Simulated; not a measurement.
**Swapping H for OH on C: the HOMO–LUMO gap**

On one C centre that keeps F, n of the H ligands are replaced by OH. The HOMO–LUMO gap y in eV at wB97X-V/def2-TZVPP. Shapes: PBE0-D4/def2-TZVP. Flexible molecules stand in one conformer, not always the lowest. Programs: an electronic-structure code.

| molecule | n | y (eV) |
| --- | --- | --- |
| CH3F | 0 | 15.95 |
| CH3FO | 1 | 14.60 |
| CH3FO2 | 2 | ? |
| CH3FO3 | 3 | 14.12 |

Fit y = c + s·n to the known rows and predict CH3FO2.


1. Means of the 3 rows: n = 1.33333, y = 14.890.
2. Σ(Δn)² = 4.6667, Σ(Δn·Δy) = -2.6, so the slope is -2.6/4.6667 = -0.55714.
3. Intercept: 14.890 − (-0.55714) × 1.33333 = 15.633. The largest residual of the fit is 0.48.
4. CH3FO2: 15.633 + (-0.55714) × 2 = 14.52 eV.

The run gave 14.45 eV, so the prediction is off by +0.07 eV, within the largest residual. The step per swap drifts from -1.35 to -0.33 eV. Other levels give for CH3FO2: SPW92/def2-TZVPP 7.38; PBE-D4/def2-TZVPP 7.30 eV. Orbital gaps aren't excitation energies, and the LUMO depends on the basis.

Timing: 12 timed runs behind this (inputs of 5 to 8 atoms) needed 0.35 to 5 s of wall time each (median 1.4 s), on 2 threads of Arm Neoverse V1 or Intel Xeon 6975P-C (where recorded). Some hosts were shared, so the times are rough. The program was a development build.
